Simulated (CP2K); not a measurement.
# C3H3F2N (SMILES N=C1C(F)C1F), step by step

Wanted: a geometry optimisation (IPEA1-xTB), then a structure relaxation (IPEA1-xTB), then a geometry optimisation (IPEA1-xTB), then a geometry optimisation (IPEA1-xTB), then a structure relaxation (IPEA1-xTB), then a structure relaxation (IPEA1-xTB) of C3H3F2N. 

Program for the calculation: CP2K 2026.2.

5 further runs of the same task are left out: 5 set aside as unsound or not needed.

## 1. The system as given

C3H3F2N has 9 atoms, charge 0, and is taken as a singlet. SMILES: `N=C1C(F)C1F`. One bond was lengthened or shortened from a relaxed shape. The run starts from this shape.

Bond lengths: N1–C2 1.237 Å, C2–C3 1.486 Å, C3–F4 1.364 Å, C2–C5 1.468 Å, C3–C5 1.520 Å, C5–F6 1.360 Å, N1–H7 1.020 Å, C3–H8 1.085 Å, C5–H9 1.086 Å. Some angles: N1–C2–C3 152.2°, N1–C2–C5 145.8°, C3–C2–C5 62.0°, C2–C3–F4 121.1°, C2–C3–C5 58.4°, F4–C3–C5 118.2°, C2–C5–C3 59.6°, C2–C5–F6 121.4°, C3–C5–F6 118.2°, C2–N1–H7 116.5°.

## 2. A structure relaxation at IPEA1-xTB (held atoms (5, 3), held value 1.5201 angstrom, restraint k 0.5 a.u.) (run 1)

The input, molecule.inp:

```
&GLOBAL
 PROJECT molecule
 RUN_TYPE GEO_OPT
 PRINT_LEVEL LOW
&END
&FORCE_EVAL
 METHOD QUICKSTEP
 &DFT
  &QS
   METHOD XTB
   EPS_DEFAULT 1.0E-10
   &XTB
    GFN_TYPE TBLITE
    &TBLITE
     METHOD IPEA1
    &END
    CHECK_ATOMIC_CHARGES F
   &END
  &END
  &POISSON
   PERIODIC NONE
   POISSON_SOLVER ANALYTIC
  &END
  &SCF
   SCF_GUESS ATOMIC
   EPS_SCF 1.0E-07
   MAX_SCF 150
   ADDED_MOS 8
   &DIAGONALIZATION
    ALGORITHM STANDARD
   &END
   &MIXING
    METHOD DIRECT_P_MIXING
    ALPHA 0.4
   &END
   &SMEAR ON
    METHOD FERMI_DIRAC
    ELECTRONIC_TEMPERATURE [K] 300
   &END
  &END
  &PRINT
   &MOMENTS
    PERIODIC F
    REFERENCE COM
    MAX_MOMENT 1
   &END
   &MULLIKEN OFF
   &END
   &HIRSHFELD OFF
   &END
  &END
 &END
 &SUBSYS
  &CELL
   ABC 12.1 13.1 13.9
   PERIODIC NONE
  &END
  &COORD
   N      6.802315     7.412540     5.744625
   C      6.459875     7.015200     6.864475
   C      6.005241     5.954898     7.800508
   F      6.857235     4.980000     8.228115
   C      6.249005     7.379830     8.270455
   F      5.176285     8.120000     8.657585
   H      6.853615     6.708740     5.008295
   H      4.986355     5.586940     7.739615
   H      7.113645     7.591440     8.891705
  &END
  &COLVAR
   &DISTANCE
    ATOMS 5 3
   &END
  &END
 &END
&END
&MOTION
 &GEO_OPT
  OPTIMIZER BFGS
  MAX_ITER 100
  MAX_FORCE 0.001
  RMS_FORCE 6.7E-04
 &END
 &CONSTRAINT
  &COLLECTIVE
   COLVAR 1
   INTERMOLECULAR T
   TARGET [angstrom] 1.5201
   &RESTRAINT
    K 0.5
   &END
  &END
 &END
 &PRINT
  &TRAJECTORY
   &EACH
    GEO_OPT 1
   &END
  &END
  &FORCES ON
   &EACH
    GEO_OPT 1
   &END
  &END
  &RESTART OFF
  &END
  &RESTART_HISTORY OFF
  &END
 &END
&END
```

Launch:

```bash
$ OMP_NUM_THREADS=1 cp2k.psmp -i molecule.inp > molecule.out 2>&1
```

Output:

```text
CP2K| version string:                                       CP2K version 2026.2
[...]
 GLOBAL| Method name                                                        CP2K
[...]
 GLOBAL| Run type                                                        GEO_OPT
[...]
                             - Atoms:                                          9
[...]
                             - Spherical basis functions:                     36
[...]
 Number of electrons:                                                         34
[...]
  *** SCF run converged in    19 steps ***
[...]
 ENERGY| Total FORCE_EVAL ( QS ) energy [hartree]            -23.441934701589506
[...]
 OPT| Step number                                                              0
[...]
 OPT| Total energy [hartree]                                      -23.4419347016
[...]
 OPT| Step number                                                              6
[...]
 OPT| Total energy [hartree]                                      -23.4426430974
[...]
 OPT| Step number                                                              7
[...]
 OPT| Total energy [hartree]                                      -23.4426441495
[...]
 ***                    GEOMETRY OPTIMIZATION COMPLETED                      ***
[...]
  *** SCF run converged in     1 steps ***
[...]
  Fermi energy:                                                -0.28612008073275
[...]
 TB_DIPOLE| Moment [Debye]          0.02650423      -0.58103431      -0.70353724
 TB_DIPOLE| Derivative [a.u.]       0.00000000       0.00000000       0.00000000
 ENERGY| Total FORCE_EVAL ( QS ) energy [hartree]            -23.442644149530132
[...]
```

Wall time 0.48 s (1 thread of Arm Neoverse V1, shared host).

Step by step:

```csv
step,energy from the first frame kept (eV)
1,0.0000
2,-0.0049
3,-0.0062
4,-0.0076
5,-0.0079
6,-0.0080
7,-0.0080
8,-0.0080
```

After the run. Bond lengths: N1–C2 1.238 Å, C2–C3 1.485 Å, C3–F4 1.365 Å, C2–C5 1.463 Å, C3–C5 1.521 Å, C5–F6 1.361 Å, N1–H7 1.027 Å, C3–H8 1.079 Å, C5–H9 1.080 Å. Some angles: N1–C2–C3 150.9°, N1–C2–C5 147.0°, C3–C2–C5 62.1°, C2–C3–F4 118.6°, C2–C3–C5 58.2°, F4–C3–C5 116.1°, C2–C5–C3 59.7°, C2–C5–F6 118.7°, C3–C5–F6 115.9°, C2–N1–H7 117.2°.

## 3. A structure relaxation at IPEA1-xTB (held atoms (5, 3), held value 1.9001 angstrom, restraint k 0.5 a.u.) (run 2)

The input, run.inp:

```
&force_eval
    method QS
    &dft
        &qs
            method XTB
            eps_default 1.0E-10
            &xtb
                gfn_type TBLITE
                &tblite
                    method IPEA1
                &end tblite
                check_atomic_charges F
            &end xtb
        &end qs
        &poisson
            periodic NONE
            poisson_solver ANALYTIC
        &end poisson
        &scf
            scf_guess ATOMIC
            eps_scf 1.0E-07
            max_scf 150
            added_mos 8
            &diagonalization
                algorithm STANDARD
            &end diagonalization
            &mixing
                method DIRECT_P_MIXING
                alpha 0.4
            &end mixing
            &smear ON
                method FERMI_DIRAC
                electronic_temperature [K] 300
            &end smear
        &end scf
        &print
            &moments
                periodic F
                reference COM
                max_moment 1
            &end moments
            &mulliken OFF
            &end mulliken
            &hirshfeld OFF
            &end hirshfeld
        &end print
    &end dft
    &subsys
        &cell
            abc 12.1 13.1 13.9
            periodic NONE
        &end cell
        &coord
            N      6.802315     7.412540     5.744625
            C      6.459875     7.015200     6.864475
            C      5.944304     5.598688     7.683028
            F      6.857235     4.980000     8.228115
            C      6.249005     7.379830     8.270455
            F      5.176285     8.120000     8.657585
            H      6.853615     6.708740     5.008295
            H      4.986355     5.586940     7.739615
            H      7.113645     7.591440     8.891705
        &end coord
        &colvar
            &distance
                atoms 5 3
            &end distance
        &end colvar
    &end subsys
&end force_eval

&motion
    &geo_opt
        optimizer BFGS
        max_iter 100
        max_force 0.001
        rms_force 6.7E-04
    &end geo_opt
    &constraint
        &collective
            colvar 1
            intermolecular T
            target [angstrom] 1.9001
            &restraint
                k 0.5
            &end restraint
        &end collective
    &end constraint
    &print
        &trajectory
            &each
                geo_opt 1
            &end each
        &end trajectory
        &forces ON
            &each
                geo_opt 1
            &end each
        &end forces
        &restart OFF
        &end restart
        &restart_history OFF
        &end restart_history
    &end print
&end motion

&global
    project_name run
    run_type GEO_OPT
    print_level LOW
&end global
```

Launch:

```bash
$ OMP_NUM_THREADS=1 cp2k.psmp run.inp > run.out
```

Output:

```text
CP2K| version string:                                       CP2K version 2026.2
[...]
 GLOBAL| Method name                                                        CP2K
[...]
 GLOBAL| Run type                                                        GEO_OPT
[...]
                             - Atoms:                                          9
[...]
                             - Spherical basis functions:                     36
[...]
 Number of electrons:                                                         34
[...]
  *** SCF run converged in    19 steps ***
[...]
 ENERGY| Total FORCE_EVAL ( QS ) energy [hartree]            -23.336106197884387
[...]
 OPT| Step number                                                              0
[...]
 OPT| Total energy [hartree]                                      -23.3361061979
[...]
 OPT| Step number                                                             22
[...]
 OPT| Total energy [hartree]                                      -23.4006605533
[...]
 OPT| Step number                                                             23
[...]
 OPT| Total energy [hartree]                                      -23.4006610492
[...]
 ***                    GEOMETRY OPTIMIZATION COMPLETED                      ***
[...]
  *** SCF run converged in     1 steps ***
[...]
  Fermi energy:                                                -0.28630439769082
[...]
 TB_DIPOLE| Moment [Debye]         -0.08240441      -0.45061820      -0.32335279
 TB_DIPOLE| Derivative [a.u.]       0.00000000       0.00000000       0.00000000
 ENERGY| Total FORCE_EVAL ( QS ) energy [hartree]            -23.400661049204572
[...]
```

It took 0.97 s on 1 thread of Arm Neoverse V1, shared host.

The path in brief:

```
step  energy from the first frame kept (eV)
   1                                 0.0000
   2                                -2.7726
   3                                -3.2721
   4                                -3.5284
   5                                -3.5255
   6                                -3.5787
   7                                -3.5853
   8                                -3.5910
   9                                -3.5918
  10                                -3.5921
  11                                -3.5923
  12                                -3.5926
  13                                -3.5932
  14                                -3.5942
  15                                -3.5955
  16                                -3.5975
  17                                -3.5992
  18                                -3.5996
  19                                -3.6003
  20                                -3.6008
  21                                -3.6009
  22                                -3.6009
  23                                -3.6009
  24                                -3.6009
```

After the run. Bond lengths: N1–C2 1.243 Å, C2–C3 1.481 Å, C3–F4 1.346 Å, C2–C5 1.462 Å, C5–F6 1.343 Å, N1–H7 1.025 Å, C3–H8 1.072 Å, C5–H9 1.073 Å. Angles: N1–C2–C3 141.2°, N1–C2–C5 137.4°, C3–C2–C5 78.2°, C2–C3–F4 117.1°, C2–C5–F6 119.8°, C2–N1–H7 117.0°, C2–C3–H8 127.6°, F4–C3–H8 114.9°, C2–C5–H9 123.8°, F6–C5–H9 115.1°. A long bond or contact: C3–C5 1.856 Å.

## 4. A geometry optimisation at IPEA1-xTB (held atoms (5, 3), held value 2.2801 angstrom, restraint k 0.5 a.u.) (run 3)

The input, calc.inp:

```
&GLOBAL
  PROJECT calc
  RUN_TYPE GEO_OPT
  PRINT_LEVEL LOW
&END GLOBAL

&FORCE_EVAL
  METHOD QUICKSTEP
  &DFT
    CHARGE 0
    MULTIPLICITY 1
    &QS
      METHOD XTB
      EPS_DEFAULT 1.0E-10
      &XTB
        GFN_TYPE TBLITE
        &TBLITE
          METHOD IPEA1
        &END TBLITE
        CHECK_ATOMIC_CHARGES F
      &END XTB
    &END QS
    &POISSON
      PERIODIC NONE
      POISSON_SOLVER ANALYTIC
    &END POISSON
    # SCF settings
    &SCF
      SCF_GUESS ATOMIC
      EPS_SCF 1.0E-07
      MAX_SCF 150
      ADDED_MOS 8
      &DIAGONALIZATION
        ALGORITHM STANDARD
      &END DIAGONALIZATION
      &MIXING
        METHOD DIRECT_P_MIXING
        ALPHA 0.4
      &END MIXING
      &SMEAR ON
        METHOD FERMI_DIRAC
        ELECTRONIC_TEMPERATURE [K] 300
      &END SMEAR
    &END SCF
    &PRINT
      &MOMENTS
        PERIODIC F
        REFERENCE COM
        MAX_MOMENT 1
      &END MOMENTS
      &MULLIKEN OFF
      &END MULLIKEN
      &HIRSHFELD OFF
      &END HIRSHFELD
    &END PRINT
  &END DFT
  # structure
  &SUBSYS
    # box in angstrom
    &CELL
      ABC [angstrom] 12.1 13.1 13.9
      PERIODIC NONE
    &END CELL
    &COORD
      N      6.802315     7.412540     5.744625
      C      6.459875     7.015200     6.864475
      C      5.883367     5.242478     7.565549
      F      6.857235     4.980000     8.228115
      C      6.249005     7.379830     8.270455
      F      5.176285     8.120000     8.657585
      H      6.853615     6.708740     5.008295
      H      4.986355     5.586940     7.739615
      H      7.113645     7.591440     8.891705
    &END COORD
    &COLVAR
      &DISTANCE
        ATOMS 5 3
      &END DISTANCE
    &END COLVAR
  &END SUBSYS
&END FORCE_EVAL

&MOTION
  &GEO_OPT
    OPTIMIZER BFGS
    MAX_ITER 100
    MAX_FORCE 0.001
    RMS_FORCE 6.7E-04
  &END GEO_OPT
  &CONSTRAINT
    &COLLECTIVE
      COLVAR 1
      INTERMOLECULAR T
      TARGET [angstrom] 2.2801
      &RESTRAINT
        K 0.5
      &END RESTRAINT
    &END COLLECTIVE
  &END CONSTRAINT
  # extra output
  &PRINT
    &TRAJECTORY
      &EACH
        GEO_OPT 1
      &END EACH
    &END TRAJECTORY
    &FORCES ON
      &EACH
        GEO_OPT 1
      &END EACH
    &END FORCES
    &RESTART OFF
    &END RESTART
    &RESTART_HISTORY OFF
    &END RESTART_HISTORY
  &END PRINT
&END MOTION
```

Launch:

```bash
$ OMP_NUM_THREADS=1 cp2k.psmp -i calc.inp -o calc.out
```

Output:

```text
CP2K| version string:                                       CP2K version 2026.2
[...]
 GLOBAL| Method name                                                        CP2K
[...]
 GLOBAL| Run type                                                        GEO_OPT
[...]
                             - Atoms:                                          9
[...]
                             - Spherical basis functions:                     36
[...]
 Number of electrons:                                                         34
[...]
  *** SCF run converged in    19 steps ***
[...]
 ENERGY| Total FORCE_EVAL ( QS ) energy [hartree]            -23.213116772686792
[...]
 OPT| Step number                                                              0
[...]
 OPT| Total energy [hartree]                                      -23.2131167727
[...]
 OPT| Step number                                                             36
[...]
 OPT| Total energy [hartree]                                      -23.3646608244
[...]
 OPT| Step number                                                             37
[...]
 OPT| Total energy [hartree]                                      -23.3646620873
[...]
 ***                    GEOMETRY OPTIMIZATION COMPLETED                      ***
[...]
  *** SCF run converged in     1 steps ***
[...]
  Fermi energy:                                                -0.35461465714266
[...]
 TB_DIPOLE| Moment [Debye]         -0.85179493      -0.07940357       1.52295487
 TB_DIPOLE| Derivative [a.u.]       0.00000000       0.00000000       0.00000000
 ENERGY| Total FORCE_EVAL ( QS ) energy [hartree]            -23.364662087296892
[...]
```

Run time: 1.4 s. Hardware: 1 thread of Arm Neoverse V1, shared host.

The path in brief:

```
step  energy from the first frame kept (eV)
   1                                 0.0000
   3                                -2.1017
   5                                -2.6587
   7                                -2.7513
   9                                -2.7679
  11                                -2.7855
  13                                -2.7943
  15                                -2.8000
  17                                -2.8077
  19                                -2.8340
  21                                -2.8370
  23                                -2.9298
  25                                -2.9738
  27                                -2.9819
  29                                -2.9942
  31                                -3.0097
  33                                -3.0163
  35                                -3.0169
  37                                -3.0170
  38                                -3.0170
```

After the run. Bond lengths: N1–C2 1.275 Å, C2–C3 1.446 Å, C3–F4 1.321 Å, C2–C5 1.426 Å, C5–F6 1.317 Å, N1–H7 1.023 Å, C3–H8 1.075 Å, C5–H9 1.078 Å. Angles: N1–C2–C3 128.2°, N1–C2–C5 124.1°, C3–C2–C5 104.4°, C2–C3–F4 116.0°, C2–C5–F6 121.6°, C2–N1–H7 115.2°, C2–C3–H8 126.7°, F4–C3–H8 112.9°, C2–C5–H9 123.0°, F6–C5–H9 114.1°.

## 5. A geometry optimisation at IPEA1-xTB (held atoms (5, 3), held value 2.6601 angstrom, restraint k 0.5 a.u.) (run 4)

The input, job.inp:

```
&GLOBAL
  PROJECT_NAME job
  RUN_TYPE GEO_OPT
  PRINT_LEVEL LOW
&END GLOBAL
&MOTION
  &GEO_OPT
    OPTIMIZER BFGS
    MAX_ITER 100
    MAX_FORCE 0.001
    RMS_FORCE 6.7E-04
  &END GEO_OPT
  &CONSTRAINT
    &COLLECTIVE
      COLVAR 1
      INTERMOLECULAR T
      TARGET [angstrom] 2.6601
      &RESTRAINT
        K 0.5
      &END RESTRAINT
    &END COLLECTIVE
  &END CONSTRAINT
  # extra output
  &PRINT
    &TRAJECTORY
      &EACH
        GEO_OPT 1
      &END EACH
    &END TRAJECTORY
    &FORCES ON
      &EACH
        GEO_OPT 1
      &END EACH
    &END FORCES
    &RESTART OFF
    &END RESTART
    &RESTART_HISTORY OFF
    &END RESTART_HISTORY
  &END PRINT
&END MOTION
&FORCE_EVAL
  METHOD QS
  &DFT
    # Quickstep
    &QS
      METHOD XTB
      EPS_DEFAULT 1.0E-10
      &XTB
        GFN_TYPE TBLITE
        &TBLITE
          METHOD IPEA1
        &END TBLITE
        CHECK_ATOMIC_CHARGES F
      &END XTB
    &END QS
    # no periodic images
    &POISSON
      PERIODIC NONE
      POISSON_SOLVER ANALYTIC
    &END POISSON
    # self-consistent field
    &SCF
      SCF_GUESS ATOMIC
      EPS_SCF 1.0E-07
      MAX_SCF 150
      ADDED_MOS 8
      &DIAGONALIZATION
        ALGORITHM STANDARD
      &END DIAGONALIZATION
      &MIXING
        METHOD DIRECT_P_MIXING
        ALPHA 0.4
      &END MIXING
      &SMEAR ON
        METHOD FERMI_DIRAC
        ELECTRONIC_TEMPERATURE [K] 300
      &END SMEAR
    &END SCF
    # extra output
    &PRINT
      &MOMENTS
        PERIODIC F
        REFERENCE COM
        MAX_MOMENT 1
      &END MOMENTS
      &MULLIKEN OFF
      &END MULLIKEN
      &HIRSHFELD OFF
      &END HIRSHFELD
    &END PRINT
  &END DFT
  &SUBSYS
    # vacuum box
    &CELL
      ABC 12.1 13.2 13.9
      PERIODIC NONE
    &END CELL
    &COORD
      N      6.802315     7.509406     5.744625
      C      6.459875     7.112066     6.864475
      C      5.822430     4.983134     7.448070
      F      6.857235     5.076866     8.228115
      C      6.249005     7.476696     8.270455
      F      5.176285     8.216866     8.657585
      H      6.853615     6.805606     5.008295
      H      4.986355     5.683806     7.739615
      H      7.113645     7.688306     8.891705
    &END COORD
    &COLVAR
      &DISTANCE
        ATOMS 5 3
      &END DISTANCE
    &END COLVAR
  &END SUBSYS
&END FORCE_EVAL
```

Launch:

```bash
$ OMP_NUM_THREADS=1 cp2k.psmp -i job.inp > job.out 2>&1
```

Output:

```text
CP2K| version string:                                       CP2K version 2026.2
[...]
 GLOBAL| Method name                                                        CP2K
[...]
 GLOBAL| Run type                                                        GEO_OPT
[...]
                             - Atoms:                                          9
[...]
                             - Spherical basis functions:                     36
[...]
 Number of electrons:                                                         34
[...]
  *** SCF run converged in    21 steps ***
[...]
 ENERGY| Total FORCE_EVAL ( QS ) energy [hartree]            -23.176823580022376
[...]
 OPT| Step number                                                              0
[...]
 OPT| Total energy [hartree]                                      -23.1768235800
[...]
 OPT| Step number                                                             64
[...]
 OPT| Total energy [hartree]                                      -23.3488803041
[...]
 OPT| Step number                                                             65
[...]
 OPT| Total energy [hartree]                                      -23.3488806367
[...]
 ***                    GEOMETRY OPTIMIZATION COMPLETED                      ***
[...]
  *** SCF run converged in     1 steps ***
[...]
  Fermi energy:                                                -0.35825527165556
[...]
 TB_DIPOLE| Moment [Debye]         -1.49168597      -0.03436285       1.09674483
 TB_DIPOLE| Derivative [a.u.]       0.00000000       0.00000000       0.00000000
 ENERGY| Total FORCE_EVAL ( QS ) energy [hartree]            -23.348880636749797
[...]
```

Run time: 2.6 s. Hardware: 1 thread of Arm Neoverse V1, shared host.

Steps, from the record of the run:

| step | energy from the first frame kept (eV) |
| --- | --- |
| 1 | 0.0000 |
| 4 | 0.3858 |
| 7 | -1.6903 |
| 10 | -1.8171 |
| 13 | -1.8442 |
| 16 | -1.8502 |
| 19 | -1.8584 |
| 22 | -1.8729 |
| 25 | -1.8922 |
| 28 | -1.9133 |
| 31 | -1.9649 |
| 34 | -2.0242 |
| 37 | -2.0864 |
| 40 | -2.2086 |
| 43 | -2.3524 |
| 46 | -2.4402 |
| 49 | -2.5449 |
| 52 | -2.5957 |
| 55 | -2.6107 |
| 58 | -2.6162 |
| 61 | -2.6175 |
| 64 | -2.6177 |
| 66 | -2.6177 |

After the run. Bond lengths: N1–C2 1.319 Å, C2–C3 1.471 Å, C3–F4 1.307 Å, C2–C5 1.448 Å, C5–F6 1.312 Å, N1–H7 1.022 Å, C3–H8 1.074 Å, C5–H9 1.072 Å. Angles: N1–C2–C3 119.0°, N1–C2–C5 112.4°, C3–C2–C5 128.6°, C2–C3–F4 117.0°, C2–C5–F6 120.6°, C2–N1–H7 114.6°, C2–C3–H8 127.8°, F4–C3–H8 115.2°, C2–C5–H9 123.2°, F6–C5–H9 116.2°.

(Part 1 of 2 ends here.)
